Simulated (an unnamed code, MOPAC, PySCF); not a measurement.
Noncovalent pair: H2O (SMILES O) (first 3 atoms) with C2H4 (SMILES C=C); geometry from B3LYP-D3(BJ)/def2-TZVP, rigid monomers moved along the line of their centres of mass till H3···C5 is 2.83 Å.
(charge 0, multiplicity 1):
```xyz
9

O      0.137     0.073    -0.507
H     -0.677     0.522    -0.758
H      0.116     0.040     0.459
C     -0.325    -0.595     3.185
C      0.303     0.572     3.236
H     -1.405    -0.664     3.247
H      0.215    -1.529     3.084
H      1.383     0.641     3.178
H     -0.237     1.505     3.340
```

Counterpoise-corrected where a basis set is named; no monomer relaxation. Rows marked so take none.

Cores are frozen in the correlated methods. CBS: X⁻³ extrapolation of the correlation energy, Hartree–Fock from the larger set. Rows in 6-31G*, STO-3G carry no dispersion term and start afresh at each structure (6-31G* with six Cartesian d functions). The state that AM1, PM3, PM6, PM7 reach isn't checked; PM7 holds dispersion and hydrogen-bond terms.

Codes used: unnamed code; MOPAC for AM1, PM3, PM6, PM7 (differences of heats of formation); PySCF for 6-31G* rows, STO-3G rows, the dispersion terms.

Other levels give for the interaction energy: PBE/def2-TZVPPD -2.04; B3LYP/def2-TZVPPD -1.54; B3LYP-D3(BJ)/def2-TZVPPD -2.38; wB97M-V/def2-TZVPPD -2.22; MP2/CBS(aug-cc-pVDZ, aug-cc-pVTZ) + ΔCCSD(T)/aug-cc-pVDZ -2.15 kcal/mol.

Common cheap choices:

```json
[
 {"level": "AM1", "interaction energy (kcal/mol)": "-0.53", "less -2.15 (MP2/CBS(aug-cc-pVDZ, aug-cc-pVTZ) + ΔCCSD(T)/aug-cc-pVDZ)": "1.62"},
 {"level": "PM3", "interaction energy (kcal/mol)": "-1.00", "less -2.15 (MP2/CBS(aug-cc-pVDZ, aug-cc-pVTZ) + ΔCCSD(T)/aug-cc-pVDZ)": "1.14"},
 {"level": "PM6", "interaction energy (kcal/mol)": "-1.06", "less -2.15 (MP2/CBS(aug-cc-pVDZ, aug-cc-pVTZ) + ΔCCSD(T)/aug-cc-pVDZ)": "1.09"},
 {"level": "PM7", "interaction energy (kcal/mol)": "-1.25", "less -2.15 (MP2/CBS(aug-cc-pVDZ, aug-cc-pVTZ) + ΔCCSD(T)/aug-cc-pVDZ)": "0.90"},
 {"level": "HF/STO-3G (no counterpoise)", "interaction energy (kcal/mol)": "-0.67", "less -2.15 (MP2/CBS(aug-cc-pVDZ, aug-cc-pVTZ) + ΔCCSD(T)/aug-cc-pVDZ)": "1.48"},
 {"level": "HF/6-31G* (no counterpoise)", "interaction energy (kcal/mol)": "-2.29", "less -2.15 (MP2/CBS(aug-cc-pVDZ, aug-cc-pVTZ) + ΔCCSD(T)/aug-cc-pVDZ)": "-0.14"},
 {"level": "B3LYP/6-31G*", "interaction energy (kcal/mol)": "-1.85", "less -2.15 (MP2/CBS(aug-cc-pVDZ, aug-cc-pVTZ) + ΔCCSD(T)/aug-cc-pVDZ)": "0.29"},
 {"level": "M06-2X/6-31G* (no counterpoise)", "interaction energy (kcal/mol)": "-2.82", "less -2.15 (MP2/CBS(aug-cc-pVDZ, aug-cc-pVTZ) + ΔCCSD(T)/aug-cc-pVDZ)": "-0.67"}
]
```
